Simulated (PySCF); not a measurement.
Molecule: SMILES CCOC, C₃H₈O.

Mapped SMILES: `[CH3:1][CH2:2][O:3][CH3:4]`. Hydrogens are named by the atom that carries them.

Geometry PBE0-D3(BJ)/def2-SVP throughout; GIAO in PySCF 2.14.0 with density-fitted response routines, gas phase, one conformer, non-relativistic; equivalent atoms averaged; functional PBE0.

Question: How do the absolute shieldings σ depend on the basis set? (ppm; last column core-seconds on shared hosts with different chips, so compare them loosely)

Answer: 
```
    basis set  functions     C2     C4     C1     O3  H(C4)  H(C2)  H(C1)  core-s
       STO-3G         28  178.8  185.2  216.4  375.4  30.88  31.12  31.62     1.6
        6-31G         52  133.8  143.0  182.1  308.9  29.20  29.31  31.22     2.9
     pcSseg-0         52  122.0  130.7  173.9  324.6  29.36  29.70  31.37     4.1
       6-31G*         72  129.2  137.8  177.6  315.5  28.74  28.72  30.82     3.6
     def2-SVP         96  128.0  137.6  177.7  317.9  28.27  28.36  30.30     4.8
      cc-pVDZ         96  129.3  140.2  179.3  313.0  28.15  28.22  30.23     8.5
     pcSseg-1        108  114.7  125.0  166.9  306.4  27.99  28.18  30.09     6.3
6-311+G(2d,p)        156  117.7  128.3  169.9  302.6  28.21  28.25  30.38     9.8
  aug-cc-pVDZ        164  128.1  138.9  178.3  311.0  28.00  28.08  30.18      14
    def2-TZVP        172  116.1  127.4  169.5  304.9  28.20  28.25  30.36      11
     IGLO-III        220  112.3  123.5  166.4  302.0  28.06  28.12  30.22      20
      cc-pVTZ        232  117.7  128.5  170.3  304.8  28.04  28.09  30.17      23
     pcSseg-2        256  111.7  123.0  166.3  302.5  27.94  28.01  30.08      27
```

Question: Which nucleus moves most, in ppm?

Answer: O3 (ether oxygen): from 302.0 ppm with IGLO-III to 375.4 ppm with STO-3G. The smallest spread is 1.54 ppm, at H(C1). Proton shifts span only some 12 ppm, so a few tenths of a ppm matter as much there as several ppm in carbon.

Question: Taking the largest basis, pcSseg-2 (256 functions), as the yardstick, rank the others by their worst heavy-atom deviation.

Answer: IGLO-III 0.5 ppm (220 functions), pcSseg-1 3.9 ppm (108 functions), def2-TZVP 4.4 ppm (172 functions), cc-pVTZ 6.0 ppm (232 functions), 6-311+G(2d,p) 6.0 ppm (156 functions), def2-SVP 16.3 ppm (96 functions), aug-cc-pVDZ 16.3 ppm (164 functions), 6-31G* 17.4 ppm (72 functions), cc-pVDZ 17.5 ppm (96 functions), 6-31G 22.0 ppm (52 functions), pcSseg-0 22.1 ppm (52 functions), STO-3G 72.9 ppm (28 functions).

A small basis that lands close on one nucleus may do so by chance; judge by the trend and by all nuclei.

Hardware used for the timed runs behind this: one thread of Arm Neoverse V1 or Arm Neoverse V2 (where recorded). Some machines were shared with other jobs.
